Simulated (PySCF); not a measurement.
# HS− (hydrosulfide) at 3 levels

Wanted: a comparison of 3 runs (B3LYP/SBKJC, NEVPT2(8,5)/SBKJC, UCCSD(T)/SBKJC) of HS− (hydrosulfide). The job is set up through a Python script.

The results are computed with PySCF 2.14.0.

13 further runs of the same task are left out: 3 that didn't finish, 10 set aside as unsound or not needed.

**1. The structure to begin with**

HS−: 2 atoms, total charge -1, spin state singlet. SMILES: `[SH-]`. The S1–H2 distance was set to 2.961 Å, away from the relaxed value.

**2. A single-point energy at B3LYP/SBKJC (core potential) (run 1)**

Contents of run.py:

```python
from pyscf import gto, dft

mol = gto.M(
    atom='''
S      3.692444    -1.207255     1.898585
H     -1.086026     0.355080    -0.558414
''',
    unit='bohr',
    max_memory=1860,
    basis='sbkjc',
    ecp={'S': 'sbkjc'},
    verbose=3,
    charge=-1,
)

ks = dft.RKS(mol)
ks.xc = 'b3lyp'
ks.grids.level = 5
ks.conv_tol = 1e-10
ks.kernel()
if not ks.converged:
    ks = ks.newton().run(ks.mo_coeff, ks.mo_occ)

energy = ks.e_tot
print('E = %.10f Eh' % energy)
```

Started as:

```sh
OMP_NUM_THREADS=1 python run.py
```

The log of the run:

```text
converged SCF energy = -10.6174558720363
E = -10.6174558720 Eh
```

It took 1.2 s on 1 thread of Arm Neoverse V1, shared host; peak memory 0.14 GiB.

**3. The energy at NEVPT2(8,5)/SBKJC (core potential) (run 2)**

Contents of mol.xyz:

```xyz
2

S      1.953957    -0.638852     1.004688
H     -0.574700     0.187900    -0.295500
```

Contents of job.py:

```python
import numpy
from pyscf import gto, scf, mp, mcscf, mrpt

mol = gto.Mole()
mol.atom = 'mol.xyz'
mol.ecp = {'S': 'sbkjc'}
mol.max_memory = 1860
mol.charge = -1
mol.basis = 'sbkjc'
mol.verbose = 3
mol.build()

myscf = scf.RHF(mol)
myscf.conv_tol = 1e-10
myscf.kernel()
if not myscf.converged:
    myscf = myscf.newton().run(myscf.mo_coeff, myscf.mo_occ)

pt = mp.MP2(scf.addons.convert_to_uhf(myscf)).run()
noons, natorbs = mcscf.addons.make_natural_orbitals(pt)
print('natural occupations', numpy.round(noons[:40], 4))
cas = mcscf.CASSCF(myscf, 5, 8)
cas.fix_spin_(ss=0.0)
cas.natorb = True
cas.kernel(natorbs)
e_pt2 = mrpt.NEVPT(cas).kernel()
e_tot = cas.e_tot + e_pt2
print('E(%s) = %.9f' % ('NEVPT2', e_tot))
```

Started as:

```sh
OMP_NUM_THREADS=1 python job.py
```

The log of the run:

```text
converged SCF energy = -10.3351117098254
E(UMP2) = -10.4071306818181  E_corr = -0.0720189719927171
E(SCS-UMP2) = -10.4149497101457  E_corr = -0.0798380003203027
natural occupations [1.9923e+00 1.9872e+00 1.9872e+00 1.8549e+00 1.4920e-01 1.1300e-02
 1.1300e-02 3.9000e-03 1.7000e-03 9.0000e-04]
CASSCF energy = -10.4280986431690
CASCI E = -10.4280986431690  E(CI) = -11.5003566335883  S^2 = 0.0000000
Sr    (-1)',   E = -0.00309201032195
Si    (+1)',   E = -0.00000000000000
Sijrs (0)  ,   E = 0.00000000000000
Sijr  (+1) ,   E = -0.00000000000000
Srsi  (-1) ,   E = -0.00000000000000
Srs   (-2) ,   E = -0.01680363568489
Sij   (+2) ,   E = 0.00000000000000
Sir   (0)' ,   E = -0.00000000000000
Nevpt2 Energy = -0.019895646006838
E(NEVPT2) = -10.447994289
```

Wall time 0.93 s (1 thread of Arm Neoverse V1, shared host); peak memory 0.12 GiB.

**4. The energy at UCCSD(T)/SBKJC (core potential) (run 3)**

Contents of calc.py:

```python
from pyscf import gto, cc

molecule = gto.M(
    atom='''
S        1.953957      -0.638852       1.004688
H       -0.574700       0.187900      -0.295500
''',
    charge=-1,
    max_memory=1860,
    verbose=4,
    spin=0,
    ecp={'S': 'sbkjc'},
    basis='sbkjc',
)

mf = molecule.UHF()
mf.conv_tol = 1e-10
mf.kernel()
if not mf.converged:
    mf = mf.newton().run(mf.mo_coeff, mf.mo_occ)
for _ in range(3):
    mo, _, stable, _ = mf.stability(return_status=True)
    if stable:
        break
    mf.kernel(mf.make_rdm1(mo, mf.mo_occ))

mycc = cc.CCSD(mf)
mycc.kernel()
e_t = mycc.ccsd_t()
e_tot = mycc.e_tot + e_t
print('E(%s) = %.9f' % ('CCSD(T)', e_tot))
```

Started as:

```sh
OMP_NUM_THREADS=1 python calc.py
```

The log of the run:

```text
PySCF version 2.14.0

[... 78 lines left out ...]
converged SCF energy = -10.3351117098253  <S^2> = 4.7428728e-13  2S+1 = 1
[... 60 lines left out ...]
converged SCF energy = -10.4216551516551  <S^2> = 0.9555455  2S+1 = 2.1959467
[... 13 lines left out ...]
Init t2, MP2 energy = -0.0238801091311039
[... 20 lines left out ...]
UCCSD converged
[... 2 lines left out ...]
E(CCSD(T)) = -10.456757307
```

Wall time 0.99 s (1 thread of Arm Neoverse V1, shared host); peak memory 0.12 GiB.

**5. The series**

| run | level | integration grid | active selection | energy (Eh) | HOMO energy (eV) | LUMO energy (eV) | HOMO–LUMO gap (eV) | wall time |
| --- | --- | --- | --- | --- | --- | --- | --- | --- |
| 1 | B3LYP/SBKJC (core potential) | 5 | – | -10.617456 | 0.02 | 1.64 | 1.63 | 1.2 s |
| 2 | NEVPT2(8,5)/SBKJC (core potential) | – | mp2 natural orbitals | -10.447994 | -2.31 | 4.82 | 7.12 | 0.93 s |
| 3 | UCCSD(T)/SBKJC (core potential) | – | – | -10.456757 | -1.68 | 7.59 | 9.27 | 0.99 s |

**6. Results**

```
                                                    quantity         value
                                         run 3: total energy  -10.45676 Eh
                  run 3: HOMO energy (Hartree–Fock orbitals)      -1.68 eV
                  run 3: LUMO energy (Hartree–Fock orbitals)       7.59 eV
run 3: HOMO–LUMO gap (to an unbound level, set by the basis)       9.27 eV
                                   run 3: correlation energy     -35.1 mEh
                                       run 3: (T) correction     -1.64 mEh
                    run 3: ⟨S²⟩ of the reference determinant         0.956
                                        run 3: T1 diagnostic         0.052
```

What this shows: In run 1 the HOMO lies above zero, so the outermost electron may be held by the basis alone. Spin contamination of the reference: run 3 ⟨S²⟩ = 0.96. Where it is this large, the reference is a mixture of spin states, and values that rest on it are in doubt. All runs together took 3.2 s, the longest 1.2 s.
